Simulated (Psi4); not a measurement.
**CAM-B3LYP/cc-pVTZ (sweep point 6) run of CH4OSi (SMILES CO[SiH])**

What is the vertical ionisation energy of CH4OSi at CAM-B3LYP/cc-pVTZ (sweep point 6)? The job is set up through a Python script.

The calculation is run with Psi4 1.11.

### 1 The molecule

CH4OSi: 7 atoms, total charge 0, spin state singlet. As SMILES, `CO[SiH]`. The coordinates come from a PBE0-D4/def2-TZVP relaxation. This is one conformer, not always the lowest.

Bond lengths: C1–O2 1.410 Å, O2–Si3 1.639 Å, C1–H4 1.092 Å, C1–H5 1.095 Å, C1–H6 1.092 Å, Si3–H7 1.552 Å. Angles: C1–O2–Si3 130.6°, O2–C1–H4 109.2°, O2–C1–H5 110.9°, O2–C1–H6 109.2°, O2–Si3–H7 97.1°, H4–C1–H5 109.5°, H4–C1–H6 108.5°, H5–C1–H6 109.5°.

### 2 A single-point energy at CAM-B3LYP/cc-pVTZ (sweep point 6)

Contents of ch4osi.py:

```python
import psi4

psi4.set_memory(1600000000)
psi4.set_num_threads(1)
psi4.core.set_output_file('psi4.out', False)

m = psi4.geometry("""
C     -0.512400     0.485500    -0.338500
O     -0.443200    -0.446500     0.717600
Si     0.796900    -1.387300     1.229900
H     -1.296400     0.180800    -1.035500
H      0.443800     0.547500    -0.868700
H     -0.769300     1.467500     0.065400
H      1.841700    -0.915600     0.184100
units angstrom
symmetry c1
""")

options = {'basis': 'cc-pVTZ', 'reference': 'rks', 'puream': True, 'scf_type': 'pk', 'dft_radial_points': 99, 'dft_spherical_points': 590}
psi4.set_options(options)

e_tot = psi4.energy('cam-b3lyp', molecule=m)
print('E =', round(e_tot, 9))
```

Run with:

```console
$ python ch4osi.py
```

psi4.out:

```text
[...]
  Running in c1 symmetry.
[...]
  Nuclear repulsion =  101.069904478392957
[...]
  Multiplicity = 1
[...]
  Nalpha       = 16
  Nbeta        = 16
[...]
    Number of basis functions: 150
[...]
   @RKS iter   1:  -405.04605188100913   -5.30171e-01   4.33356e-03 DIIS/ADIIS
[...]
   @RKS iter   8:  -405.21664367108309   -4.44798e-08   4.45804e-07 DIIS
[...]
    Orbital Energies [Eh]
    ---------------------
    Doubly Occupied:
       1A    -66.227342     2A    -19.220057     3A    -10.300882
       4A     -5.366849     5A     -3.729596     6A     -3.725254
       7A     -3.720314     8A     -1.109731     9A     -0.779103
      10A     -0.605711    11A     -0.535195    12A     -0.533806
      13A     -0.471219    14A     -0.387197    15A     -0.385879
      16A     -0.286959
[...]
  @RKS Final Energy:  -405.21664367108309
   => Energetics <=
    Nuclear Repulsion Energy =            101.0699044783929565
    One-Electron Energy =                -759.1183149520646793
    Two-Electron Energy =                 279.9839194304761918
    DFT Exchange-Correlation Energy =     -27.1521526278875136
    Empirical Dispersion Energy =           0.0000000000000000
    VV10 Nonlocal Energy =                  0.0000000000000000
    Total Energy =                       -405.2166436710830908
[...]
 Multipole Moments:
 ------------------------------------------------------------------------------------
     Multipole            Electronic (a.u.)      Nuclear  (a.u.)        Total (a.u.)
 ------------------------------------------------------------------------------------
 L = 1.  Multiply by 2.5417464519 to convert [e a0] to [Debye]
 Dipole X            :          0.3316652           -0.3626770           -0.0310118
 Dipole Y            :         -3.1885338            3.6121422            0.4236084
 Dipole Z            :          3.5682331           -4.0483827           -0.4801496
 Magnitude           :                                                    0.6410534
[...]
```

On the terminal:

```text
E = -405.216643671
```

Run time: 59 s. Hardware: 1 thread of AMD EPYC 9R14 (Zen 4), shared host; peak memory 1.5 GiB.

### 3 The doublet cation at the same level

Contents of calc.py:

```python
import psi4

psi4.set_memory(1600000000)
psi4.set_num_threads(1)
psi4.set_output_file('output.dat', False)

m = psi4.geometry("""
1 2
C     -0.512400     0.485500    -0.338500
O     -0.443200    -0.446500     0.717600
Si     0.796900    -1.387300     1.229900
H     -1.296400     0.180800    -1.035500
H      0.443800     0.547500    -0.868700
H     -0.769300     1.467500     0.065400
H      1.841700    -0.915600     0.184100
symmetry c1
""")

options = {'basis': 'cc-pVTZ', 'reference': 'uks', 'puream': True, 'scf_type': 'pk', 'dft_radial_points': 99, 'dft_spherical_points': 590, 'maxiter': 150}
psi4.set_options(options)

energy_value = psi4.energy("cam-b3lyp")
print(f'cam-b3lyp energy: {energy_value:.10f} Eh')
for k, v in sorted(psi4.core.scalar_variables().items()):
    print(f'{k:45s} {v:18.10f}')
```

Run with:

```console
$ python calc.py
```

output.dat:

```text
[...]
  Running in c1 symmetry.
[...]
  Nuclear repulsion =  101.069904478392957
[...]
  Multiplicity = 2
[...]
  Nalpha       = 16
  Nbeta        = 15
[...]
    Number of basis functions: 150
[...]
   @UKS iter   1:  -404.70972126326984   -1.93840e-01   4.21261e-03 ADIIS/DIIS
[...]
   @UKS iter   9:  -404.88755957480078   -4.33886e-07   7.81789e-07 DIIS
[...]
   @S^2 Observed:                7.602505674E-01
[...]
    Orbital Energies [Eh]
    ---------------------
    Alpha Occupied:
       1A    -66.556294     2A    -19.463988     3A    -10.490093
       4A     -5.690728     5A     -4.052610     6A     -4.049721
       7A     -4.046441     8A     -1.342352     9A     -0.986337
      10A     -0.848456    11A     -0.758907    12A     -0.734170
      13A     -0.722913    14A     -0.607047    15A     -0.602596
      16A     -0.597806
    Alpha Virtual:
      17A     -0.287187    18A     -0.186424    19A     -0.117472
      20A     -0.066960    21A     -0.015235    22A     -0.013764
      23A     -0.006152    24A      0.013314    25A      0.018416
[...]
  @UKS Final Energy:  -404.88755957480078
   => Energetics <=
    Nuclear Repulsion Energy =            101.0699044783929565
    One-Electron Energy =                -750.9415809470654040
    Two-Electron Energy =                 271.9576573787568918
    DFT Exchange-Correlation Energy =     -26.9735404848851665
    Empirical Dispersion Energy =           0.0000000000000000
    VV10 Nonlocal Energy =                  0.0000000000000000
    Total Energy =                       -404.8875595748007754
[...]
 Multipole Moments:
 ------------------------------------------------------------------------------------
     Multipole            Electronic (a.u.)      Nuclear  (a.u.)        Total (a.u.)
 ------------------------------------------------------------------------------------
 L = 1.  Multiply by 2.5417464519 to convert [e a0] to [Debye]
 Dipole X            :          1.4385956           -0.3626770            1.0759185
 Dipole Y            :         -4.2145524            3.6121422           -0.6024102
 Dipole Z            :          4.2432771           -4.0483827            0.1948944
 Magnitude           :                                                    1.2483920
[...]
```

Standard output:

```text
cam-b3lyp energy: -404.8875595748 Eh
CURRENT ENERGY                                   -404.8875595748
CURRENT REFERENCE ENERGY                         -404.8875595748
DD SOLVATION ENERGY                                 0.0000000000
DFT FUNCTIONAL TOTAL ENERGY                      -404.8875595748
DFT TOTAL ENERGY                                 -404.8875595748
DFT VV10 ENERGY                                     0.0000000000
DFT XC ENERGY                                     -26.9735404849
GRID ELECTRONS ALPHA                               16.0000004617
GRID ELECTRONS BETA                                15.0000004061
GRID ELECTRONS TOTAL                               31.0000008678
NUCLEAR REPULSION ENERGY                          101.0699044784
ONE-ELECTRON ENERGY                              -750.9415809471
PCM POLARIZATION ENERGY                             0.0000000000
PE ENERGY                                           0.0000000000
SCF ITERATION ENERGY                             -404.8875595748
SCF ITERATIONS                                      9.0000000000
SCF TOTAL ENERGY                                 -404.8875595748
TWO-ELECTRON ENERGY                               271.9576573788
XC GRID RADIAL POINTS                              99.0000000000
XC GRID SPHERICAL POINTS                          590.0000000000
XC GRID TOTAL POINTS                           388974.0000000000
```

Wall time 82 s (1 thread of AMD EPYC 9R14 (Zen 4), shared host); peak memory 1.5 GiB.

### 4 What came out

At CAM-B3LYP/cc-pVTZ (sweep point 6):

```
                                          quantity          value
                      singlet CH4OSi: total energy  -405.21664 Eh
                     singlet CH4OSi: dipole moment         1.63 D
                       singlet CH4OSi: HOMO energy       -7.81 eV
                       singlet CH4OSi: LUMO energy       -0.80 eV
                     singlet CH4OSi: HOMO–LUMO gap        7.01 eV
                      doublet cation: total energy  -404.88756 Eh
doublet cation: HOMO energy (highest over α and β)      -16.27 eV
 doublet cation: LUMO energy (lowest over α and β)      -10.11 eV
                              doublet cation: ⟨S²⟩          0.760
vertical ionisation energy (to the doublet cation)       8.955 eV
```

What this shows: Removing an electron at fixed nuclei costs 8.95 eV (207 kcal/mol). −ε(HOMO) before ionisation, 7.81 eV, is 1.15 eV below this ionisation energy.
